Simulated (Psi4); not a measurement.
# BNH3Cl (SMILES NBCl): PBE/cc-pwCVQZ (density fitting, sweep point 8)

Aim: the energy change on altering one bond length of BNH3Cl at PBE/cc-pwCVQZ (density fitting, sweep point 8), from 2 runs. 

The results are computed with Psi4 1.11.

**1. The molecule**

BNH3Cl has 6 atoms, charge 0, and is taken as a singlet. SMILES: `NBCl`. Geometry: relaxed at PBE0-D4/def2-TZVP.

Bond lengths: N1–B2 1.383 Å, B2–Cl3 1.768 Å, N1–H4 1.005 Å, N1–H5 1.006 Å, B2–H6 1.191 Å. Angles: N1–B2–Cl3 119.7°, N1–B2–H6 121.5°, Cl3–B2–H6 118.8°, B2–N1–H4 122.2°, B2–N1–H5 123.2°, H4–N1–H5 114.7°.

**2. A single-point energy at PBE/cc-pwCVQZ (density fitting, sweep point 8)**

job.dat

```
memory 1600 MB

molecule geom {
  N     -0.395600    -0.007800    -0.658000
  B      0.369600    -0.158900     0.483700
  Cl     0.529900     1.189300     1.616000
  H     -0.511800    -0.749300    -1.326600
  H     -0.878600     0.844500    -0.888200
  H      0.928800    -1.181900     0.727100
  units angstrom
  symmetry c1
}

set {
  basis                cc-pwCVQZ
  reference            rks
  puream               true
  scf_type             df
  dft_radial_points    99
  dft_spherical_points 590
}

energy('pbe')
print_variables()
```

Run with:

```console
$ psi4 -i job.dat -o job.out -n 1
```

job.out:

```text
[...]
  Running in c1 symmetry.
[...]
  Nuclear repulsion =   85.398153537645072
[...]
  Multiplicity = 1
[...]
  Nalpha       = 16
  Nbeta        = 16
[...]
    Number of basis functions: 367
[...]
   @DF-RKS iter   1:  -540.99131884424639    1.88498e-02   2.87577e-03 ADIIS/DIIS
[...]
   @DF-RKS iter   9:  -541.46037224351448   -2.36422e-07   3.14251e-07 DIIS
[...]
    Orbital Energies [Eh]
    ---------------------
    Doubly Occupied:
       1A   -100.643669     2A    -13.999350     3A     -9.161106
       4A     -6.981070     5A     -6.976262     6A     -6.974684
       7A     -6.537455     8A     -0.814249     9A     -0.744993
      10A     -0.485803    11A     -0.480896    12A     -0.386629
      13A     -0.328624    14A     -0.313661    15A     -0.264521
      16A     -0.259974
[...]
  @DF-RKS Final Energy:  -541.46037224351448
   => Energetics <=
    Nuclear Repulsion Energy =             85.3981535376450722
    One-Electron Energy =                -914.5761493058947735
    Two-Electron Energy =                 327.7981344443870739
    DFT Exchange-Correlation Energy =     -40.0805109196518075
    Empirical Dispersion Energy =           0.0000000000000000
    VV10 Nonlocal Energy =                  0.0000000000000000
    Total Energy =                       -541.4603722435144846
[...]
 Multipole Moments:
 ------------------------------------------------------------------------------------
     Multipole            Electronic (a.u.)      Nuclear  (a.u.)        Total (a.u.)
 ------------------------------------------------------------------------------------
 L = 1.  Multiply by 2.5417464519 to convert [e a0] to [Debye]
 Dipole X            :          1.0511936           -1.5168329           -0.4656394
 Dipole Y            :          2.2822651           -2.5325794           -0.2503143
 Dipole Z            :          3.1802238           -4.0964306           -0.9162067
 Magnitude           :                                                    1.0577864
[...]
```

Wall time 35 s (1 thread of Intel Xeon 6975P-C (Granite Rapids), shared host); peak memory 1.4 GiB.

**3. The distorted shape at the same level**

input.inp

```
memory 1600 MB

molecule mol {
  0 1
  N     -0.778178     0.067746    -1.228817
  B      0.369600    -0.158900     0.483700
  Cl     0.529900     1.189300     1.616000
  H     -0.894378    -0.673754    -1.897417
  H     -1.261178     0.920046    -1.459017
  H      0.928800    -1.181900     0.727100
  units angstrom
  symmetry c1
}

set puream true
set scf_type df
set dft_radial_points 99
set dft_spherical_points 590

energy('pbe/cc-pwCVQZ')
```

Run with:

```console
$ psi4 input.inp input.out -n 1
```

input.out:

```text
[...]
  Running in c1 symmetry.
[...]
  Nuclear repulsion =   74.881022533933276
[...]
  Multiplicity = 1
[...]
  Nalpha       = 16
  Nbeta        = 16
[...]
    Number of basis functions: 367
[...]
   @DF-RKS iter   1:  -540.84697421053784   -1.75710e-01   2.87311e-03 ADIIS/DIIS
[...]
   @DF-RKS iter  10:  -541.33746844541531   -2.13603e-07   7.25135e-07 DIIS
[...]
    Orbital Energies [Eh]
    ---------------------
    Doubly Occupied:
       1A   -100.686204     2A    -13.974145     3A     -9.202278
       4A     -7.022450     5A     -7.017807     6A     -7.015731
       7A     -6.627139     8A     -0.784439     9A     -0.729205
      10A     -0.468798    11A     -0.421104    12A     -0.372641
      13A     -0.340590    14A     -0.329877    15A     -0.283795
      16A     -0.197185
[...]
  @DF-RKS Final Energy:  -541.33746844541531
   => Energetics <=
    Nuclear Repulsion Energy =             74.8810225339332760
    One-Electron Energy =                -893.1916210815567183
    Two-Electron Energy =                 316.8503425793543329
    DFT Exchange-Correlation Energy =     -39.8772124771462728
    Empirical Dispersion Energy =           0.0000000000000000
    VV10 Nonlocal Energy =                  0.0000000000000000
    Total Energy =                       -541.3374684454153112
[...]
 Multipole Moments:
 ------------------------------------------------------------------------------------
     Multipole            Electronic (a.u.)      Nuclear  (a.u.)        Total (a.u.)
 ------------------------------------------------------------------------------------
 L = 1.  Multiply by 2.5417464519 to convert [e a0] to [Debye]
 Dipole X            :          2.1568250           -2.1415588            0.0152663
 Dipole Y            :          2.3039635           -2.4092175           -0.1052540
 Dipole Z            :          4.9851853           -5.0285389           -0.0433536
 Magnitude           :                                                    0.1148521
[...]
```

Run time: 38 s. Hardware: 1 thread of Intel Xeon 6975P-C (Granite Rapids), shared host; peak memory 1.3 GiB.

**4. Results**

At PBE/cc-pwCVQZ (density fitting, sweep point 8):

| quantity | value |
| --- | --- |
| first shape: total energy | -541.46037 Eh |
| first shape: dipole moment | 2.69 D |
| first shape: HOMO energy | -7.07 eV |
| first shape: LUMO energy | -0.83 eV |
| first shape: HOMO–LUMO gap | 6.24 eV |
| distorted shape: total energy | -541.33747 Eh |
| distorted shape: dipole moment | 0.29 D |
| distorted shape: HOMO energy | -5.37 eV |
| distorted shape: LUMO energy | -2.73 eV |
| distorted shape: HOMO–LUMO gap | 2.64 eV |
| energy change with the N1–B2 bond stretched from 1.383 to 2.074 Å | 3.344 eV |

**Reading.** With the N1–B2 bond stretched from 1.383 to 2.074 Å the energy rises by 3.34 eV (323 kJ/mol). The first shape isn't relaxed at this level, so the change isn't measured from a minimum.
